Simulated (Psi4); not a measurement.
# HCl (hydrogen chloride) at CC3/def2-TZVPPD

Aim: the vertical ionisation energy of HCl (hydrogen chloride) at CC3/def2-TZVPPD, from 2 runs. 

The results are computed with Psi4 1.11.

1 further run of the same task is left out (set aside as unsound or not needed).

## (1) The system as given

The species is HCl (2 atoms), meant as a singlet with charge 0. As SMILES, `Cl`. The shape is that of a PBE0-D4/def2-TZVP optimisation.

Bond lengths: Cl1–H2 1.279 Å.

## (2) The energy at CC3/def2-TZVPPD

job.dat reads:

```
memory 1600 MB

molecule mol {
  Cl     0.546000    -0.178500     0.280800
  H     -0.546000     0.178500    -0.280800
  symmetry c1
  no_reorient
  no_com
}

set {
  basis           def2-TZVPPD
  puream          true
  e_convergence   1e-09
  d_convergence   1e-08
  scf_type        pk
  num_frozen_docc 5
}

energy("cc3")
```

On the command line:

```bash
psi4 job.dat job.out -n 1
```

job.out:

```text
[...]
  Running in c1 symmetry.
[...]
  Nuclear repulsion =    7.034776949773978
[...]
  Multiplicity = 1
[...]
  Nalpha       = 9
  Nbeta        = 9
[...]
    Number of basis functions: 68
[...]
   @RHF iter   1:  -460.07835491748625   -1.63805e-01   3.02912e-03 DIIS/ADIIS
[...]
   @RHF iter  10:  -460.09991973279580   -3.41061e-13   1.76016e-09 DIIS
[...]
    Orbital Energies [Eh]
    ---------------------
    Doubly Occupied:
       1A   -104.847787     2A    -10.575716     3A     -8.042931
       4A     -8.041106     5A     -8.041106     6A     -1.116632
       7A     -0.625410     8A     -0.476978     9A     -0.476978
[...]
  @RHF Final Energy:  -460.09991973279580
   => Energetics <=
    Nuclear Repulsion Energy =              7.0347769497739776
    One-Electron Energy =                -649.7801033856742379
    Two-Electron Energy =                 182.6454067031044133
    Total Energy =                       -460.0999197327957972
[...]
 Multipole Moments:
 ------------------------------------------------------------------------------------
     Multipole            Electronic (a.u.)      Nuclear  (a.u.)        Total (a.u.)
 ------------------------------------------------------------------------------------
 L = 1.  Multiply by 2.5417464519 to convert [e a0] to [Debye]
 Dipole X            :        -16.9073359           16.5086474           -0.3986885
 Dipole Y            :          5.5273983           -5.3970578            0.1303405
 Dipole Z            :         -8.6952013            8.4901615           -0.2050398
 Magnitude           :                                                    0.4668859
[...]
      * MP2 total energy                      = -460.304999646317299
[...]
```

Run time: 14 s. Hardware: 1 thread of Intel Xeon 6975P-C (Granite Rapids), shared host; peak memory 0.38 GiB.

## (3) The doublet cation at the same level

run_ase.py reads:

```python
import numpy as np
from ase.calculators.psi4 import Psi4
from ase import Atoms

mol = Atoms(['Cl', 'H'], positions=[
    [0.546000, -0.178500, 0.280800],
    [-0.546000, 0.178500, -0.280800],
])
calc = Psi4(atoms=mol, method='cc3', basis='def2-TZVPPD', memory='1600MB', num_threads=1, charge=1, multiplicity=2, label='psi4-calc', reference='uhf')
calc.psi4.set_options({'puream': True, 'e_convergence': 1e-09, 'd_convergence': 1e-08, 'scf_type': 'pk', 'num_frozen_docc': 5, 'maxiter': 100})
mol.calc = calc

print(f'energy: {mol.get_potential_energy():.6f} eV')
```

On the command line:

```bash
python run_ase.py
```

psi4-calc.dat:

```text
[...]
  Running in c1 symmetry.
[...]
  Nuclear repulsion =    7.034776949773978
[...]
  Multiplicity = 2
[...]
  Nalpha       = 9
  Nbeta        = 8
[...]
    Number of basis functions: 68
[...]
   @UHF iter   1:  -459.63171066764636    2.82839e-01   3.62601e-03 DIIS/ADIIS
[...]
   @UHF iter  13:  -459.67644102248562   -1.42109e-12   1.88380e-09 DIIS
[...]
   @S^2 Observed:                7.618624919E-01
[...]
    Orbital Energies [Eh]
    ---------------------
    Alpha Occupied:
       1A   -105.301751     2A    -11.023147     3A     -8.509565
       4A     -8.485213     5A     -8.483343     6A     -1.557523
       7A     -1.008914     8A     -0.952251     9A     -0.871379
    Alpha Virtual:
      10A     -0.162662    11A     -0.087421    12A     -0.080501
      13A     -0.077185    14A     -0.072756    15A     -0.021658
      16A     -0.004634    17A      0.013420    18A      0.014856
      19A      0.104287    20A      0.113437    21A      0.138475
      22A      0.149353    23A      0.280733    24A      0.330023
      25A      0.360763    26A      0.384534    27A      0.406832
[...]
  @UHF Final Energy:  -459.67644102248562
   => Energetics <=
    Nuclear Repulsion Energy =              7.0347769497739776
    One-Electron Energy =                -642.2447804816807775
    Two-Electron Energy =                 175.5335625094211025
    Total Energy =                       -459.6764410224856192
  UHF NO Occupations:
  HONO-2 :    7  A 1.9996110
  HONO-1 :    8  A 1.9947328
[...]
 Multipole Moments:
 ------------------------------------------------------------------------------------
     Multipole            Electronic (a.u.)      Nuclear  (a.u.)        Total (a.u.)
 ------------------------------------------------------------------------------------
 L = 1.  Multiply by 2.5417464519 to convert [e a0] to [Debye]
 Dipole X            :          0.4619011           -1.0230426           -0.5611415
 Dipole Y            :         -0.1510061            0.3344562            0.1834501
 Dipole Z            :          0.2375491           -0.5261362           -0.2885870
 Magnitude           :                                                    0.6571272
[...]
      * MP2 total energy                      = -459.837979609693662
[...]
```

Standard output:

```text
energy: -12513.694476 eV
```

It took 47 s on 1 thread of Intel Xeon 6975P-C (Granite Rapids), shared host; peak memory 0.41 GiB.

## (4) Outcome

Level: CC3/def2-TZVPPD, 5 core orbitals frozen.

| quantity | value |
| --- | --- |
| singlet HCl: ground-state or mean-field energy | -460.33397 Eh |
| singlet HCl: HOMO energy (Hartree–Fock orbitals) | -12.98 eV |
| singlet HCl: LUMO energy (Hartree–Fock orbitals) | 1.90 eV |
| singlet HCl: HOMO–LUMO gap (Hartree–Fock orbitals) | 14.88 eV |
| singlet HCl: correlation energy (5 core orbitals frozen) | -234.0 mEh |
| singlet HCl: T1 diagnostic | 0.006 |
| doublet cation: ground-state or mean-field energy | -459.86979 Eh |
| doublet cation: HOMO energy (Hartree–Fock orbitals) (highest over α and β) | -23.04 eV |
| doublet cation: LUMO energy (Hartree–Fock orbitals) (lowest over α and β) | -10.29 eV |
| doublet cation: correlation energy (5 core orbitals frozen) | -193.4 mEh |
| doublet cation: ⟨S²⟩ of the reference determinant | 0.762 |
| doublet cation: T1 diagnostic | 0.013 |
| vertical ionisation energy (to the doublet cation) | 12.631 eV |

**Reading.** Removing an electron at fixed nuclei costs 12.63 eV (1219 kJ/mol).
